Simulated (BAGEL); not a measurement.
**SiP2H6 (SMILES P[SiH2]P): B3LYP/cc-pVDZ (density fitting with qzvpp-jkfit)**

What is the energy change on altering one bond length of SiP2H6 at B3LYP/cc-pVDZ (density fitting with qzvpp-jkfit)? 

The results are computed with BAGEL 1.2.2.

2 further runs of the same task are left out: 2 set aside as unsound or not needed.

## Step 1: The structure to begin with

The species is SiP2H6 (9 atoms), meant as a singlet with charge 0. As SMILES, `P[SiH2]P`. Geometry: relaxed at GFN2-xTB. This is one conformer, not always the lowest.

Bond lengths: P1–Si2 2.244 Å, Si2–P3 2.244 Å, P1–H4 1.384 Å, P1–H5 1.382 Å, Si2–H6 1.466 Å, Si2–H7 1.472 Å, P3–H8 1.384 Å, P3–H9 1.382 Å. Some angles: P1–Si2–P3 107.6°, P1–Si2–H6 107.2°, P1–Si2–H7 113.4°, P3–Si2–H6 107.2°, P3–Si2–H7 113.4°, Si2–P1–H4 95.6°, Si2–P1–H5 94.5°, Si2–P3–H8 95.6°, Si2–P3–H9 94.5°, H6–Si2–H7 107.7°.

## Step 2: The energy at B3LYP/cc-pVDZ (density fitting with qzvpp-jkfit)

Contents of input.json:

```json
{ "bagel": [

{
  "title": "molecule",
  "basis": "cc-pvdz.json",
  "df_basis": "qzvpp-jkfit",
  "angstrom": "true",
  "geometry": [
    { "atom": "P", "xyz": [      -1.502380,       0.734570,      -1.096900 ] },
    { "atom": "Si", "xyz": [       0.326950,       0.527530,       0.186000 ] },
    { "atom": "P", "xyz": [      -0.051420,      -1.137600,       1.641770 ] },
    { "atom": "H", "xyz": [      -1.271870,      -0.406230,      -1.846510 ] },
    { "atom": "H", "xyz": [      -0.888480,       1.547490,      -2.030420 ] },
    { "atom": "H", "xyz": [       0.453020,       1.763800,       0.964350 ] },
    { "atom": "H", "xyz": [       1.568430,       0.357860,      -0.587280 ] },
    { "atom": "H", "xyz": [       0.099720,      -2.159820,       0.720430 ] },
    { "atom": "H", "xyz": [       1.266050,      -1.227610,       2.048550 ] }
  ]
},

{ "title": "ks", "xc_func": "b3lyp" },

{ "title": "print", "file": "orbitals.molden", "orbitals": "true" }

]}
```

The basis set cc-pVDZ is read from a file made from the Basis Set Exchange's data (not shown).

Started as:

```
$ BAGEL_NUM_THREADS=1 BAGEL input.json > input.out
```

What it wrote:

```text
* using 1 threads per process

  ===============================================================
  ===============================================================

  *** Geometry ***

  { "atom" : "P", "xyz" : [     -2.839087,      1.388136,     -2.072841 ] },
  { "atom" : "Si", "xyz" : [      0.617846,      0.996887,      0.351489 ] },
  { "atom" : "P", "xyz" : [     -0.097170,     -2.149752,      3.102496 ] },
  { "atom" : "H", "xyz" : [     -2.403486,     -0.767663,     -3.489398 ] },
  { "atom" : "H", "xyz" : [     -1.678984,      2.924332,     -3.836938 ] },
  { "atom" : "H", "xyz" : [      0.856084,      3.333099,      1.822357 ] },
  { "atom" : "H", "xyz" : [      2.963903,      0.676257,     -1.109798 ] },
  { "atom" : "H", "xyz" : [      0.188443,     -4.081468,      1.361415 ] },
  { "atom" : "H", "xyz" : [      2.392488,     -2.319847,      3.871198 ] },

  Number of auxiliary basis functions:      492

  Since a DF basis is specified, we compute 2- and 3-index integrals:
    o Being stored without compression. Storage requirement is 0.028 GB

  Number of basis functions:       84
  Number of electrons      :       50

    * METHOD: MOLECULE                             0.21

  *** Kohn-Sham DFT ***

    * Removing 15291 points whose weight is below 1.00e-10
    * Grid points: 118863

  === Nuclear Repulsion ===
   196.2492261955

       - DIIS with orbital gradients will be used.

  === KS iteration (b3lyp / cc-pvdz.json) ===
      0       -957.82197932          0.08113707           0.39
      1       -966.71215202          0.08664857           0.37
      2       -965.59899749          0.10158294           0.37
      3       -975.49409780          0.01925889           0.37
      4       -975.67676375          0.01459412           0.37
      5       -975.84761656          0.00339182           0.37
      6       -975.85307020          0.00094594           0.38
      7       -975.85361096          0.00023317           0.39
      8       -975.85364227          0.00006094           0.39
      9       -975.85364456          0.00001182           0.39
     10       -975.85364461          0.00000586           0.39
     11       -975.85364463          0.00000042           0.40
     12       -975.85364463          0.00000019           0.39
     13       -975.85364463          0.00000009           0.39
     14       -975.85364463          0.00000001           0.38
     15       -975.85364463          0.00000000           0.37
    * SCF iteration converged.

    * Permanent dipole moment:
           (   -0.445879,     0.107834,     0.308854) a.u.

    * METHOD: KS                                   6.73

    * METHOD: PRINT                                0.01

  ===============================================================
```

It took 7.2 s on 1 thread of Arm Neoverse V2, shared host; peak memory 0.48 GiB.

## Step 3: The distorted shape at the same level

Contents of calc.json:

```json
{ "bagel" : [

{
  "title" : "molecule",
  "basis" : "cc-pvdz.json",
  "df_basis" : "qzvpp-jkfit",
  "angstrom" : true,
  "geometry" : [
    { "atom" : "P", "xyz" : [   -1.874785,    0.785466,   -0.864941 ] },
    { "atom" : "Si", "xyz" : [   -0.045455,    0.578426,    0.417959 ] },
    { "atom" : "P", "xyz" : [   -0.423825,   -1.086704,    1.873729 ] },
    { "atom" : "H", "xyz" : [   -1.644275,   -0.355334,   -1.614551 ] },
    { "atom" : "H", "xyz" : [   -1.260885,    1.598386,   -1.798461 ] },
    { "atom" : "H", "xyz" : [    0.080615,    1.814696,    1.196309 ] },
    { "atom" : "H", "xyz" : [    1.568430,    0.357860,   -0.587280 ] },
    { "atom" : "H", "xyz" : [   -0.272685,   -2.108924,    0.952389 ] },
    { "atom" : "H", "xyz" : [    0.893645,   -1.176714,    2.280509 ] }
  ]
},
{ "title" : "ks", "xc_func" : "b3lyp" },
{ "title" : "print", "file" : "orbitals.molden", "orbitals" : true }

]}
```

The basis set cc-pVDZ is read from a file made from the Basis Set Exchange's data (not shown).

Started as:

```
$ BAGEL_NUM_THREADS=1 BAGEL calc.json > calc.out
```

What it wrote:

```text
* using 1 threads per process

  ===============================================================
  ===============================================================

  *** Geometry ***

  { "atom" : "P", "xyz" : [     -3.542830,      1.484316,     -1.634502 ] },
  { "atom" : "Si", "xyz" : [     -0.085898,      1.093067,      0.789828 ] },
  { "atom" : "P", "xyz" : [     -0.800913,     -2.053573,      3.540835 ] },
  { "atom" : "H", "xyz" : [     -3.107229,     -0.671484,     -3.051059 ] },
  { "atom" : "H", "xyz" : [     -2.382727,      3.020512,     -3.398599 ] },
  { "atom" : "H", "xyz" : [      0.152340,      3.429278,      2.260696 ] },
  { "atom" : "H", "xyz" : [      2.963903,      0.676257,     -1.109798 ] },
  { "atom" : "H", "xyz" : [     -0.515300,     -3.985289,      1.799754 ] },
  { "atom" : "H", "xyz" : [      1.688744,     -2.223667,      4.309537 ] },

  Number of auxiliary basis functions:      492

  Since a DF basis is specified, we compute 2- and 3-index integrals:
    o Being stored without compression. Storage requirement is 0.028 GB

  Number of basis functions:       84
  Number of electrons      :       50

    * METHOD: MOLECULE                             0.21

  *** Kohn-Sham DFT ***

    * Removing 14934 points whose weight is below 1.00e-10
    * Grid points: 119220

  === Nuclear Repulsion ===
   194.5083653752

       - DIIS with orbital gradients will be used.

  === KS iteration (b3lyp / cc-pvdz.json) ===
      0       -958.35434074          0.07809687           0.40
      1       -966.48040544          0.08413267           0.38
      2       -966.65704836          0.09165918           0.38
      3       -975.58713021          0.01627469           0.38
      4       -975.77557118          0.00791084           0.37
      5       -975.81641256          0.00316735           0.37
      6       -975.82289044          0.00119004           0.37
      7       -975.82370214          0.00032318           0.37
      8       -975.82376540          0.00014357           0.38
      9       -975.82378012          0.00001927           0.37
     10       -975.82378038          0.00000500           0.37
     11       -975.82378040          0.00000148           0.37
     12       -975.82378041          0.00000065           0.38
     13       -975.82378041          0.00000021           0.37
     14       -975.82378041          0.00000003           0.37
     15       -975.82378041          0.00000002           0.37
     16       -975.82378041          0.00000000           0.38
    * SCF iteration converged.

    * Permanent dipole moment:
           (   -0.141043,     0.123735,     0.158327) a.u.

    * METHOD: KS                                   7.01

    * METHOD: PRINT                                0.01

  ===============================================================
```

Wall time 7.5 s (1 thread of Arm Neoverse V2, shared host); peak memory 0.49 GiB.

## Step 4: Outcome

Level: B3LYP/cc-pVDZ (density fitting with qzvpp-jkfit).

| quantity | value |
| --- | --- |
| first shape: total energy | -975.85364 Eh |
| first shape: dipole moment | 1.41 D |
| first shape: HOMO energy | -7.23 eV |
| first shape: LUMO energy | 0.32 eV |
| first shape: HOMO–LUMO gap | 7.55 eV |
| distorted shape: total energy | -975.82378 Eh |
| distorted shape: dipole moment | 0.62 D |
| distorted shape: HOMO energy | -7.11 eV |
| distorted shape: LUMO energy | -0.74 eV |
| distorted shape: HOMO–LUMO gap | 6.36 eV |
| energy change with the Si2–H7 bond stretched from 1.472 to 1.914 Å | 0.813 eV |

**Reading.** With the Si2–H7 bond stretched from 1.472 to 1.914 Å the energy rises by 0.81 eV (18.7 kcal/mol). The first shape isn't relaxed at this level, so the change isn't measured from a minimum.
